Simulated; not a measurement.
Eight cases of atomisation energy of first-row species (electronic energies, kcal/mol), geometries: B3LYP-D3(BJ)/def2-TZVP. Functionals by the program in def2-TZVPD; columns hold the difference against the high level (AFQMC by cisd_afqmc): A = CCSD(T)/CBS(cc-pVQZ,cc-pV5Z) + [CCSDT(Q) - CCSD(T)]/cc-pVDZ + core + X2C; B = CCSD(T)/CBS(cc-pVQZ,cc-pV5Z) + [CCSDT(Q) - CCSD(T)]/cc-pVTZ + core + X2C; C = CCSD(T)/CBS(cc-pVTZ,cc-pVQZ) + [CCSDT(Q) - CCSD(T)]/cc-pVDZ + core + X2C. The cases were drawn at random from those of this class that have a high level and all functionals, leaving out states under which another spin lies or may lie. Left out are anions, K, Ca, elements past Kr, ionisation of Li, Na and Mg, pi-pi* triplets of linear molecules and other triplets made from a closed-shell parent. Runs that doubt their state, and full CI more than 15 mEh from coupled cluster, are set aside; a case stays where another high level and all functionals remain. AFQMC serves as high level only in triple zeta or larger, with a steady walk, a bar under 0.8 kcal/mol and agreement with other high levels or trials where they ran; where none ran, an unstable determinant or (outside 3d species) a high T1 diagnostic also bars it, so strongly correlated cases are thinned. No case was kept or dropped by the size of a functional's miss. Each difference is the functional minus the high level; affinities count positive where energy is released, gaps as the second state minus the first. UHF or UKS for unpaired electrons; spin-orbit terms are left out. CBS(X,Y): correlation extrapolated as X^-3, Hartree-Fock from the larger set (Q,5: extrapolated as (X+1)exp(-9√X)). A bracket is a step between two methods taken in the basis named. Functionals run without relativity, which enters their misses. Double hybrids freeze cores in their MP2 part. 'core' is core correlation in cc-pwCVTZ, 'X2C' scalar relativity in cc-pVTZ-DK, both at CCSD(T). For partners of very few electrons the exact lower level stands in for a higher one. The UHF reference of C3H5 (C=[C]C, doublet) is spin-contaminated (<S^2> up to 0.16 over the pure value in the sets run).

| case | level | value |
|---|---|---|
| BHF2 (difluoroborane, SMILES B(F)F) | A | 410.8 |
| C3H5 (SMILES C=[C]C, doublet) | C | 747.0 |
| C4H6O (cyclobutanone, SMILES O=C1CCC1) | C | 1124.3 |
| BNH2F (SMILES N[B]F, doublet) | A | 447.5 |
| C2H3N (SMILES [C-]#[N+]C) | B | 591.5 |
| C2H4O2 (SMILES O=C(C)O) | C | 804.7 |
| CH4O (methanol, SMILES CO) | B | 513.3 |
| CH3BF2O (difluoro(methoxy)borane, SMILES COB(F)F) | C | 842.4 |

### Question
Predict the difference of PBE, PBE0, B2PLYP for each case and sum up.

### Answer

```json
[
 {"case": "BHF2 (difluoroborane, SMILES B(F)F)", "PBE": "6.4", "PBE0": "-4.2", "B2PLYP": "-2.6"},
 {"case": "C3H5 (SMILES C=[C]C, doublet)", "PBE": "17.0", "PBE0": "5.6", "B2PLYP": "-8.1"},
 {"case": "C4H6O (cyclobutanone, SMILES O=C1CCC1)", "PBE": "29.8", "PBE0": "6.6", "B2PLYP": "-14.9"},
 {"case": "BNH2F (SMILES N[B]F, doublet)", "PBE": "16.5", "PBE0": "2.9", "B2PLYP": "-1.5"},
 {"case": "C2H3N (SMILES [C-]#[N+]C)", "PBE": "18.6", "PBE0": "1.8", "B2PLYP": "-3.8"},
 {"case": "C2H4O2 (SMILES O=C(C)O)", "PBE": "22.0", "PBE0": "-2.1", "B2PLYP": "-11.3"},
 {"case": "CH4O (methanol, SMILES CO)", "PBE": "5.6", "PBE0": "-4.7", "B2PLYP": "-7.9"},
 {"case": "CH3BF2O (difluoro(methoxy)borane, SMILES COB(F)F)", "PBE": "13.7", "PBE0": "-6.3", "B2PLYP": "-10.2"}
]
```
PBE: mean +16.2, mean absolute 16.2, median absolute 16.8, largest +29.8; PBE0: mean -0.0, mean absolute 4.3, median absolute 4.4, largest +6.6; B2PLYP: mean -7.5, mean absolute 7.5, median absolute 8.0, largest -14.9 kcal/mol. PBE lies above in 8 and below in 0 of the eight.
